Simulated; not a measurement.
Trigonal Se: smallest direct gap on the k points sampled by level of theory

No measured gap is used here.

The two hybrids are at the measured cell (27.26 Å³/atom), r²SCAN+rVV10 at its own relaxed cell (26.83 Å³/atom).

Put these levels in order of the smallest direct gap on the k points sampled that they give for trigonal Se, smallest first: PBE0, dielectric-dependent PBE hybrid, r²SCAN+rVV10.

r²SCAN+rVV10 (1.24 eV), dielectric-dependent PBE hybrid (1.76 eV), PBE0 (2.71 eV)

At these levels the smallest gap is indirect and lower: dielectric-dependent PBE hybrid 1.51, PBE0 2.42, r²SCAN+rVV10 1.06 eV. Computed values are for a static lattice. Levels without +SOC have no spin–orbit coupling; where heavier elements are present it shifts gaps, mostly down, and can invert bands.  The dielectric-dependent PBE hybrid took an exact-exchange fraction of 0.092 (1/ε∞ as computed). Values are at the measured cell; r²SCAN+rVV10 at the level's own equilibrium cell. Cutoffs and k meshes differ between the levels. The program's density-functional and Hartree–Fock values are scalar-relativistic unless marked +SOC, with PAW data made under PBE.
